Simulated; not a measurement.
Stretching the S1–H2 bond and 1 like it together in H2S (SMILES S) (multiplicity 1 held, fragments rigid). Energies count from the point at 1.343 Å.
Geometry at that point (charge 0, multiplicity 1):
```csv
atom,x (Å),y (Å),z (Å)
S,-0.0004,0.1031,0.0000
H,-0.9673,-0.8283,0.0000
H,0.9732,-0.8214,0.0000
```

R- and RO- levels are restricted; in cc, def2 and unpolarised 6-31G sets they are followed outwards from rest. U- levels take the lowest unrestricted solution at each point, which mixes spins at long bonds. Levels need not reach the same state.

Correlated levels freeze the cores.

Codes used: unnamed code (Gaussian basis) for Hartree–Fock, density functionals and correlated methods.

Energies in kcal/mol.

```
R (Å)  U-HF/cc-pV(D+d)Z  R-MP2/cc-pV(D+d)Z  R-CCSD/cc-pV(D+d)Z  U-CCSD/cc-pV(D+d)Z
-----  ----------------  -----------------  ------------------  ------------------
1.074              74.3               76.2                77.2                77.2
1.208              13.5               14.6                15.2                15.2
1.343               0.0                0.0                 0.0                 0.0
1.477              11.0                9.6                 8.7                 8.7
1.611              34.0               30.7                28.5                28.5
1.813              76.8               70.1                65.0                65.3
2.014             104.0              109.3               100.0               102.6
2.350             120.5              163.3               144.1               145.8
2.685             125.2              199.5               168.4               161.6
3.088             126.8              221.6               178.1               166.1
3.625             127.3              220.2               178.0               167.2
4.296             127.4              186.1               176.4               167.5
```

Doubts at one or more of the structures used: a spin-contaminated determinant (U-HF/cc-pV(D+d)Z, U-CCSD/cc-pV(D+d)Z); a restricted determinant that unrestricted orbitals would lower (R-MP2/cc-pV(D+d)Z, R-CCSD/cc-pV(D+d)Z); other coupled-cluster roots lie near (R-CCSD/cc-pV(D+d)Z); T1 above 0.05 (R-CCSD/cc-pV(D+d)Z, U-CCSD/cc-pV(D+d)Z); the program's own flag: large difference (U-CCSD/cc-pV(D+d)Z).

The program is a first-principles code.
